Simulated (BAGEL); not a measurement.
# UHF/6-31G(d) (density fitting with qzvpp-jkfit, spherical functions) run of C2H3 (SMILES [CH]=C)

What is the vertical ionisation energy of C2H3 at UHF/6-31G* (density fitting with qzvpp-jkfit, spherical functions)? 

The results are computed with BAGEL 1.2.2.

### Step 1. The system as given

C2H3 has 5 atoms, charge 0, and is taken as a doublet. SMILES: `[CH]=C`. The coordinates come from a GFN2-xTB relaxation.

Bond lengths: C1–C2 1.288 Å, C1–H3 1.065 Å, C2–H4 1.094 Å, C2–H5 1.082 Å. Angles: C1–C2–H4 124.3°, C1–C2–H5 122.2°, C2–C1–H3 139.3°, H4–C2–H5 113.5°.

### Step 2. The energy at UHF/6-31G(d) (density fitting with qzvpp-jkfit, spherical functions)

Contents of job.json:

```json
{ "bagel" : [

{
  "title" : "molecule",
  "basis" : "6-31gs.json",
  "df_basis" : "qzvpp-jkfit",
  "angstrom" : true,
  "geometry" : [
    { "atom" : "C", "xyz" : [       0.488520,      -0.426400,       0.565940 ] },
    { "atom" : "C", "xyz" : [      -0.135750,       0.376760,      -0.223760 ] },
    { "atom" : "H", "xyz" : [       0.488770,      -1.456780,       0.834720 ] },
    { "atom" : "H", "xyz" : [      -0.941450,       0.075310,      -0.899950 ] },
    { "atom" : "H", "xyz" : [       0.099910,       1.431120,      -0.276960 ] }
  ]
},

{ "title" : "uhf", "nopen" : 1 },

{ "title" : "print", "file" : "orbitals.molden", "orbitals" : true }

]}
```

The basis set 6-31G* is read from a file made from the Basis Set Exchange's data (not shown).

Command:

```bash
$ BAGEL_NUM_THREADS=1 BAGEL job.json > job.out
```

The program printed:

```text
* using 1 threads per process

  ===============================================================
  ===============================================================

  *** Geometry ***

  { "atom" : "C", "xyz" : [      0.923169,     -0.805779,      1.069472 ] },
  { "atom" : "C", "xyz" : [     -0.256530,      0.711973,     -0.422845 ] },
  { "atom" : "H", "xyz" : [      0.923641,     -2.752915,      1.577392 ] },
  { "atom" : "H", "xyz" : [     -1.779083,      0.142315,     -1.700659 ] },
  { "atom" : "H", "xyz" : [      0.188803,      2.704425,     -0.523379 ] },

  Number of auxiliary basis functions:      204

  Since a DF basis is specified, we compute 2- and 3-index integrals:
    o Being stored without compression. Storage requirement is 0.002 GB

  Number of basis functions:       34
  Number of electrons      :       15

    * METHOD: MOLECULE                             0.02

  *** Open-shell HF ***

  === Nuclear Repulsion ===
    28.7401585477

      * DIIS with orbital gradients will be used.

  === UHF iteration (6-31gs.json) ===
      0        -77.31485193          0.04774340           0.00
      1        -77.37304678          0.01541012           0.00
      2        -77.38133090          0.00590652           0.00
      3        -77.38313975          0.00263286           0.00
      4        -77.38429201          0.00077731           0.00
      5        -77.38484024          0.00042536           0.00
      6        -77.38550087          0.00017732           0.00
      7        -77.38602102          0.00015467           0.00
      8        -77.38673922          0.00015041           0.00
      9        -77.38651248          0.00016444           0.00
     10        -77.38758239          0.00029019           0.00
     11        -77.38769445          0.00012527           0.00
     12        -77.38773642          0.00002087           0.00
     13        -77.38773282          0.00001774           0.00
     14        -77.38773723          0.00000604           0.00
     15        -77.38773723          0.00000093           0.00
     16        -77.38773723          0.00000024           0.00
     17        -77.38773723          0.00000011           0.00
     18        -77.38773723          0.00000003           0.00
     19        -77.38773723          0.00000002           0.00
     20        -77.38773723          0.00000001           0.00
     21        -77.38773723          0.00000001           0.00
    * SCF iteration converged.

    * S^2 (UHF) is 0.9374

    * Permanent dipole moment:
           (    0.145367,     0.114261,     0.106150) a.u.

    * METHOD: UHF                                  0.06

    * METHOD: PRINT                                0.00

  ===============================================================
```

It took 0.26 s on 1 thread of AMD EPYC 9R45 (Zen 5), shared host.

### Step 3. The singlet cation

Contents of job.json:

```json
{ "bagel": [

{
  "title": "molecule",
  "basis": "6-31gs.json",
  "df_basis": "qzvpp-jkfit",
  "angstrom": true,
  "geometry": [
    { "atom": "C", "xyz": [    0.488520,   -0.426400,    0.565940 ] },
    { "atom": "C", "xyz": [   -0.135750,    0.376760,   -0.223760 ] },
    { "atom": "H", "xyz": [    0.488770,   -1.456780,    0.834720 ] },
    { "atom": "H", "xyz": [   -0.941450,    0.075310,   -0.899950 ] },
    { "atom": "H", "xyz": [    0.099910,    1.431120,   -0.276960 ] }
  ]
},
{
  "title": "hf",
  "charge": 1
},
{
  "title": "print",
  "file": "orbitals.molden",
  "orbitals": true
}

]}
```

The basis set 6-31G* is read from a file made from the Basis Set Exchange's data (not shown).

Command:

```bash
$ BAGEL_NUM_THREADS=1 BAGEL job.json > job.out
```

The program printed:

```text
* using 1 threads per process

  ===============================================================
  ===============================================================

  *** Geometry ***

  { "atom" : "C", "xyz" : [      0.923169,     -0.805779,      1.069472 ] },
  { "atom" : "C", "xyz" : [     -0.256530,      0.711973,     -0.422845 ] },
  { "atom" : "H", "xyz" : [      0.923641,     -2.752915,      1.577392 ] },
  { "atom" : "H", "xyz" : [     -1.779083,      0.142315,     -1.700659 ] },
  { "atom" : "H", "xyz" : [      0.188803,      2.704425,     -0.523379 ] },

  Number of auxiliary basis functions:      204

  Since a DF basis is specified, we compute 2- and 3-index integrals:
    o Being stored without compression. Storage requirement is 0.002 GB

  Number of basis functions:       34
  Number of electrons      :       15

    * METHOD: MOLECULE                             0.02

  *** RHF ***

  === Nuclear Repulsion ===
    28.7401585477

      * DIIS with orbital gradients will be used.

  === RHF iteration (6-31gs.json) ===
      0        -76.98458282          0.02324708           0.00
      1        -77.03631351          0.01197071           0.00
      2        -77.04739368          0.00431661           0.00
      3        -77.05059450          0.00160352           0.00
      4        -77.05123456          0.00046144           0.00
      5        -77.05127984          0.00006867           0.00
      6        -77.05128056          0.00002021           0.00
      7        -77.05128063          0.00000522           0.00
      8        -77.05128064          0.00000154           0.00
      9        -77.05128064          0.00000079           0.00
     10        -77.05128064          0.00000044           0.00
     11        -77.05128064          0.00000030           0.00
     12        -77.05128064          0.00000017           0.00
     13        -77.05128064          0.00000006           0.00
     14        -77.05128064          0.00000002           0.00
     15        -77.05128064          0.00000001           0.00
    * SCF iteration converged.

    * Permanent dipole moment:
           (   -0.084573,     0.210273,    -0.134583) a.u.

    * METHOD: HF                                   0.03

    * METHOD: PRINT                                0.00

  ===============================================================
```

Wall time 0.22 s (1 thread of AMD EPYC 9R45 (Zen 5), shared host).

### Step 4. Summary of results

At UHF/6-31G* (density fitting with qzvpp-jkfit, spherical functions):

```
                                          quantity         value
                        doublet C2H3: total energy  -77.38774 Eh
                       doublet C2H3: dipole moment        0.54 D
                                doublet C2H3: ⟨S²⟩         0.937
                      singlet cation: total energy  -77.05128 Eh
                       singlet cation: HOMO energy     -19.61 eV
                       singlet cation: LUMO energy      -7.36 eV
                     singlet cation: HOMO–LUMO gap      12.25 eV
vertical ionisation energy (to the singlet cation)      9.155 eV
```

**Reading.** The vertical ionisation energy comes to 9.16 eV (211 kcal/mol). Only the singlet of the ionised species was computed; a triplet could lie lower. ⟨S²⟩ (doublet C2H3) is 0.94 where a pure doublet has 0.75: the reference is spin-contaminated.
